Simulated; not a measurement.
`C/C=C(\F)CF` + `C=C(O)S` → `C=C(O)SCF` + `C/C=C\F`  (substitution at a C–C bond)

Gas-phase electronic energies from the program, PBE0-D4/def2-TZVP geometries. CCSD(T)/CBS is the MP2 limit (def2-TZVPP, def2-QZVPP) plus CCSD(T) − MP2 in def2-TZVPP, frozen cores. Double bonds are as drawn, so ΔE can hold a change between cis and trans. Functionals use def2-TZVPP. B3LYP here is the variant with VWN-RPA as its local correlation; programs differ in this. One conformer a species, not always the lowest.

`C/C=C(\F)CF`:

Cartesian coordinates in Å:
```
C 1.905 0.405 -0.231
C 0.619 -0.305 0.006
C -0.575 0.256 0.000
F -0.744 1.574 -0.229
C -1.899 -0.390 0.227
F -1.756 -1.733 0.463
H 1.750 1.468 -0.417
H 2.570 0.302 0.632
H 2.432 -0.021 -1.090
H 0.634 -1.371 0.201
H -2.396 0.068 1.090
H -2.539 -0.252 -0.652
```

`C=C(O)S`:

Cartesian coordinates in Å:
```
C -1.080 0.381 -0.642
C -0.007 0.077 0.079
O 0.837 1.032 0.540
S 0.358 -1.589 0.542
H -1.348 1.418 -0.802
H -1.683 -0.398 -1.082
H 1.307 0.683 1.304
H 1.616 -1.604 0.061
```

`C=C(O)SCF`:

Z-matrix (Å, degrees):
```
C
S 1 1.787
F 1 1.388 2 112.2
H 1 1.091 2 107.0 3 118.5
H 1 1.091 2 110.8 3 -120.5
C 2 1.765 1 100.0 3 76.5
O 6 1.351 2 117.1 1 -47.7
C 6 1.329 2 120.9 1 134.9
H 7 0.964 6 110.0 2 -9.8
H 8 1.083 6 120.1 2 172.1
H 8 1.079 6 120.4 2 -8.0
```

`C/C=C\F`:

Z-matrix (Å, degrees):
```
C
C 1 1.489
H 1 1.094 2 110.9
H 1 1.094 2 110.9 3 118.6
H 1 1.090 2 111.5 3 -120.7
C 2 1.320 1 125.7 3 120.9
H 2 1.085 1 118.7 3 -59.1
F 6 1.342 2 122.5 1 -0.0
H 6 1.083 2 125.4 1 180.0
```

| level | ΔE (kJ/mol) | difference from CCSD(T)/CBS |
| --- | --- | --- |
| r2SCAN-D4 | 5.9 | -2.5 |
| B3LYP-D4 | 6.4 | -2.0 |
| B2PLYP | 8.4 | 0.0 |
| B3LYP | 9.1 | 0.7 |
| CCSD(T)/def2-TZVPP | 10.8 | 2.4 |
| HF/def2-QZVPP | 20.7 | 12.3 |
| MP2/def2-QZVPP | 6.5 | -1.9 |
| SCS-MP2/def2-QZVPP | 8.6 | 0.2 |
| MP2/CBS(def2) | 5.5 | -2.9 |
| CCSD/CBS(def2) | 11.7 | 3.3 |
| CCSD(T)/CBS | 8.4 | 0 |

Largest T1 diagnostic among the species: 0.013.

From PBE to PBE0 (25 % exact exchange), in def2-TZVPP and without D4, ΔE moves by +5.5 kJ/mol. In def2-TZVPP, CCSD(T) changes the Hartree–Fock value by −10.0 kJ/mol (the triples alone add −3.3 kJ/mol) and MP2 changes it by −13.0 kJ/mol.

CCSD(T)/CBS has its own doubt, a few kJ/mol and more with outer-core shells, so smaller differences from it don't rank the levels.

Wall-clock times of runs on species here (8 to 12 atoms): PBE0-D4/def2-TZVPP single point (4 runs), 2.3 to 4.9 s each; B3LYP-D4/def2-TZVPP single point (4 runs), 3.3 to 8 s each; r2SCAN-D4/def2-TZVPP single point (4 runs), 2.9 to 8.5 s each; PBE0-D4/def2-TZVP relaxation (4 runs), 16 to 33 s each; CCSD(T)/def2-TZVPP single point (4 runs), 61 s to 8.4 min each; PBE0-D4/def2-TZVP vibrational analysis (2 runs), 1.7 to 4.8 min each. They ran on 2 to 4 threads of Arm Neoverse V1 or Intel Xeon Platinum 8488C (where recorded). Some hosts were shared, and the program was a development build.
